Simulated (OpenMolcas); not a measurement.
# HS− (hydrosulfide): a chain of runs

We compute a single-point energy (HF/3-21G), then a single-point energy (FCI/3-21G) of HS− (hydrosulfide). 

The calculation is run with OpenMolcas 26.06.

### Step 1. The system as given

HS− has 2 atoms, charge -1, and is taken as a singlet. As SMILES, `[SH-]`. The start is not the relaxed shape.

### Step 2. A single-point energy at HF/3-21G (run 1)

step1.input

```
>>> EXPORT MOLCAS_PRINT=2

&GATEWAY
 BasLib
 $CurrDir
 Coord
 2
 angstrom
 S        2.298785      -0.751595       1.181992
 H       -0.574700       0.187900      -0.295500
 Basis
 3-21G
 Group
 NoSym

&SEWARD

&SCF
 Charge
 -1
 PrOrbitals
 1 1
```

The basis set 3-21G is read from a file made from the Basis Set Exchange's data (not shown).

Run with:

```console
$ export MOLCAS_MEM=1860
$ pymolcas step1.input > step1.log
```

Log:

```text
--- Start Module: gateway ---

                                              &GATEWAY

                       available to each process: 1.9 GB of memory, 1 thread

 Basis Set     1 Label: S.3-21G
 Basis set is read from library:.
 basistype.tbl is not found

 Basis Set     2 Label: H.3-21G
 Basis set is read from library:.
 basistype.tbl is not found

++    Symmetry information:
      ---------------------

                    Character Table for C1

                             E
                    a        1  x, y, xy, Rz, z, xz, Ry, yz, Rx, I
--

++    Basis set information:
      ----------------------

      Basis set label: S.3-21G.........

      Electronic valence basis set:
      ------------------
      Associated Effective Charge  16.000000 au
      Associated Actual Charge     16.000000 au
      Nuclear Model: Point charge

      Shell  nPrim  nBasis  Cartesian Spherical Contaminant
         s       9       4        X
         p       6       3        X

      Basis set label: H.3-21G.........

      Electronic valence basis set:
      ------------------
      Associated Effective Charge   1.000000 au
      Associated Actual Charge      1.000000 au
      Nuclear Model: Point charge

      Shell  nPrim  nBasis  Cartesian Spherical Contaminant
         s       3       2        X
--

++    Molecular structure info:
      -------------------------

                    ************************************************
                    **** Cartesian Coordinates / bohr, angstrom ****
                    ************************************************

[... 54 lines left out ...]
      Nuclear repulsion energy =    2.51622227
[... 42 lines left out ...]
++ Convergence information
                                   SCF        iterations: Energy and convergence statistics
[... 18 lines left out ...]
       Convergence after  13 Iterations
[... 3 lines left out ...]
 *                                             SCF/KS-DFT Program, Final results                                             *
 *                                                       Final Results                                                       *
[... 13 lines left out ...]
      All orbitals with orbital energies smaller than  E(LUMO)+0.5 are printed

++    Molecular orbitals:
      -------------------

      Title: SCF orbitals

      Molecular orbitals for symmetry species 1: a

          Orbital            1         2         3         4         5         6         7         8         9        10
          Energy          -91.1024   -8.6907   -6.3667   -6.3622   -6.3622   -0.6296   -0.1503   -0.1503   -0.0554    0.1588
          Occ. No.          2.0000    2.0000    2.0000    2.0000    2.0000    2.0000    2.0000    2.0000    2.0000    0.0000

--

++    Molecular charges:
      ------------------

      Mulliken charges per centre and basis function type
      ---------------------------------------------------

                S1      H2
      1s       5.9997  1.4541
      2px      2.9398  0.0000
      2pz      3.7197  0.0000
      2py      3.8867  0.0000
      Total   16.5459  1.4541

      N-E     -0.5459 -0.4541

      Total electronic charge=   18.000000

      Total            charge=   -1.000000
--

++    Molecular properties:
      ---------------------

      Charge (e):
                      =   -1.0000
      Dipole Moment (debye):
      Origin of the operator (angstrom)=    2.2110   -0.7229    1.1368
                   X=  5.7737E+00               Y= -1.8877E+00               Z=  2.9687E+00           Total=  6.7611E+00
      Center of Charge (angstrom)
                     X=    1.00892228               Y=   -0.32987031               Z=    0.51876882
      Quadrupole Moment (debye*angstrom):
      Origin of the operator (angstrom)=    2.2110   -0.7229    1.1368
                  XX= -3.2204E+01              XY=  4.4072E+00              XZ= -6.9309E+00              YY= -2.0165E+01
                  YZ=  2.2661E+00              ZZ= -2.2288E+01
      In traceless form (debye*angstrom)
                  XX= -1.0977E+01              XY=  6.6108E+00              XZ= -1.0396E+01              YY=  7.0807E+00
                  YZ=  3.3991E+00              ZZ=  3.8965E+00
--

--- Stop Module: scf /rc=_RC_ALL_IS_WELL_ ---

.##################.
.# Happy landing! #.
.##################.

    Timing: Wall=1.25 User=0.91 System=0.33
```

Run time: 1.4 s. Hardware: 1 thread of Arm Neoverse V2, shared host; peak memory 0.37 GiB.

### Step 3. The energy at FCI/3-21G (run 2)

step2.input

```
&gateway
  baslib=$CurrDir
  coord
  2
  angstrom
  S        2.298785      -0.751595       1.181992
  H       -0.574700       0.187900      -0.295500
  basis=3-21G
  group=NoSym

&seward

&rasscf
  fileorb=$CurrDir/step1.ScfOrb
  spin=1
  nactel=8 0 0
  inactive=5
  ras2=10
  ciroot=3 3 1
  orblisting=Nothing
  cionly
```

The basis set 3-21G is read from a file made from the Basis Set Exchange's data (not shown).

Run with:

```console
$ export MOLCAS_MEM=1860
$ pymolcas step2.input > step2.log
```

Log (excerpt; [...] marks lines left out):

```text
--- Start Module: gateway ---
[...]
      printout of CI-coefficients larger than  0.05 for root  1
[... 1 line left out ...]
      conf/sym  1111111111     Coeff  Weight
[... 7 lines left out ...]
      energy=    -396.099523
[... 7 lines left out ...]
      printout of CI-coefficients larger than  0.05 for root  3
[... 1 line left out ...]
      conf/sym  1111111111     Coeff  Weight
[...]
      Natural orbitals and occupation numbers for root  2
[... 6 lines left out ...]
      *                                                    Final results                                                     *
[... 6 lines left out ...]
      RASSCF energy for state  3                   -396.09952332
[...]
::    RASSCF root number  1 Total energy:   -396.10369440
[...]
::    RASSCF root number  3 Total energy:   -396.09952332
[...]
      Total electronic charge=   18.000000
      Total            charge=   -1.000000
[...]
      Dipole Moment (debye):
      Origin of the operator (angstrom)=    2.2110   -0.7229    1.1368
                   X= -2.3815E-01               Y=  7.7863E-02               Z= -1.2245E-01           Total=  2.7887E-01
      Center of Charge (angstrom)
[...]
--- Stop Module: rasscf /rc=_RC_ALL_IS_WELL_ ---
[...]
```

It took 2.3 s on 1 thread of Arm Neoverse V2, shared host; peak memory 0.37 GiB.

The roots found:

| excited state | energy (eV) |
| --- | --- |
| 1 | 0.114 |
| 2 | 0.114 |

### Step 4. What came out

```
                                                           quantity          value
                                      run 1, HF/3-21G: total energy  -395.95470 Eh
                                       run 1, HF/3-21G: HOMO energy       -1.51 eV
                                       run 1, HF/3-21G: LUMO energy        4.32 eV
                                     run 1, HF/3-21G: HOMO–LUMO gap        5.83 eV
                                     run 2, FCI/3-21G: total energy  -396.10369 Eh
run 2, FCI/3-21G: lowest excitation energy within this active space        0.11 eV
```

In words: One bond (run 1, HF/3-21G) is far stretched, which a spin-restricted single reference describes badly; a broken-symmetry solution may lie lower.
